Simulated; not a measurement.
Species: C₄H₆, charge 0, singlet. C4H6 (cyclobutene, SMILES C1=CCC1).
B3LYP-D3(BJ)/def2-TZVP minimum from the program:
```
C
H 1 1.0921
H 1 1.0921 2 108.70
C 1 1.5154 2 115.86 3 -132.52
C 4 1.3350 1 94.44 2 -115.44
H 5 1.0824 4 133.44 1 -180.00
H 4 1.0824 5 133.44 6 0.00
C 5 1.5154 6 132.12 4 -180.00
H 8 1.0921 5 115.86 6 -64.56
H 8 1.0921 9 108.70 5 -132.52
```
Charge 0, spin multiplicity 1.

Wanted: enthalpy of formation at 298 K (by atomisation, with harmonic B3LYP-D3(BJ) thermal terms and the atoms' measured values of the G2/97 table; no spin-orbit terms), in kcal/mol. Open shells are spin-unrestricted; no spin-orbit coupling. CBS(X,Y): correlation extrapolated as X^-3, Hartree-Fock from the larger set (Q,5: extrapolated as (X+1)exp(-9√X)). A bracket is a step between two methods taken in the basis named. The functionals are non-relativistic, so their misses hold any scalar relativity. Double hybrids freeze cores in their MP2 part. 'core' is core correlation in cc-pwCVTZ, 'X2C' scalar relativity in cc-pVTZ-DK, both at CCSD(T). For partners of very few electrons the exact lower level stands in for a higher one.

Measured: 37.5 kcal/mol, 156.9 kJ/mol (Active Thermochemical Tables 1.112 (ions: stationary electron), as tabulated in the package chemicals); atomic spin-orbit terms, which the calculations lack, would raise the computed values.

Q: How far off this value is PBE/def2-TZVPD, in which direction, and which of these levels come nearer: r2SCAN/def2-TZVPD, B3LYP/def2-TZVPD, PBE0/def2-TZVPD, wB97M-V/def2-TZVPD, B2PLYP/def2-TZVPD, CCSD(T)/CBS(cc-pVQZ,cc-pV5Z) + core + X2C?

A: PBE gives 16.3 kcal/mol, 21.2 kcal/mol below it. Errors of the others: r2SCAN/def2-TZVPD 1.2; B3LYP/def2-TZVPD 9.0; PBE0/def2-TZVPD -6.4; wB97M-V/def2-TZVPD 0.3; B2PLYP/def2-TZVPD 13.9; CCSD(T)/CBS(cc-pVQZ,cc-pV5Z) + core + X2C 1.1; CCSD(T)/CBS(cc-pVQZ,cc-pV5Z) + [CCSDT(Q) - CCSD(T)]/cc-pVDZ + core + X2C 0.5 kcal/mol. Nearer than PBE: r2SCAN/def2-TZVPD, B3LYP/def2-TZVPD, PBE0/def2-TZVPD, wB97M-V/def2-TZVPD, B2PLYP/def2-TZVPD, CCSD(T)/CBS(cc-pVQZ,cc-pV5Z) + core + X2C, CCSD(T)/CBS(cc-pVQZ,cc-pV5Z) + [CCSDT(Q) - CCSD(T)]/cc-pVDZ + core + X2C.
